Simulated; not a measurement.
# Zr3Sb: from a trial structure to a relaxed crystal

These are results of DFT PBE, scalar-relativistic, plane waves, PAW, not measurements. Cutoff 420 eV, Γ-centred k mesh, Gaussian smearing, no spin polarisation in the final step.

Zr3Sb was placed on the Cu3Au (L1_2) structure type (Pm-3m, No. 221), with Sb in place of Au, Zr in place of Cu, at a guessed volume.

```xyz
4
Lattice="4.5131 0.0000 0.0000 0.0000 4.5131 0.0000 0.0000 0.0000 4.5131" Properties=species:S:1:pos:R:3 pbc="T T T"
Zr    0.0000    2.2565    2.2565
Zr    2.2565    0.0000    2.2565
Zr    2.2565    2.2565    0.0000
Sb    0.0000    0.0000    0.0000
```

Cell and atoms relax at zero pressure; the relaxation can't lower the symmetry of the start. After a coarse first stage the cell is made exact in the group found at 0.06 Å.

The zero of energy is the elements' standard structures at the same level; no fitted shifts are applied.

Describe the relaxed structure.

It keeps Pm-3m (No. 221). The result has the Cu3Au (L1_2) structure. Conventional cell: a = 4.457 Å. Zr has 4 Sb at 3.15 Å and 8 Zr at 3.15 Å; Sb has 12 Zr at 3.15 Å.

Space group Pm-3m (No. 221). a = 4.457 Å, b = 4.457 Å, c = 4.457 Å, α = 90.00°, β = 90.00°, γ = 90.00°
```
atom site symmetry x y z
  Zr    3c    4/mm.m  0.0000  0.5000  0.5000
  Sb    1a m-3m  0.0000  0.0000  0.0000
```

What are its volume, energy, density and gap?

The volume per atom is 22.13 Å³ and the density is 7.42 g/cm³. The energy over the elements is -0.41 eV/atom. The gap on the 10×10×10 mesh is 0 eV (a metal).

The final run used a 10×10×10 mesh on its 4-atom cell and 0.10 eV smearing. For metals, differences of a few meV/atom aren't resolved. Spin–orbit coupling is left out. A structure relaxed within its symmetry needn't be a true minimum. The steps took roughly 28 core-seconds in all.

Cost: 3 runs of about 0.46 core-minutes in all, on Arm Neoverse V2 (shared hosts).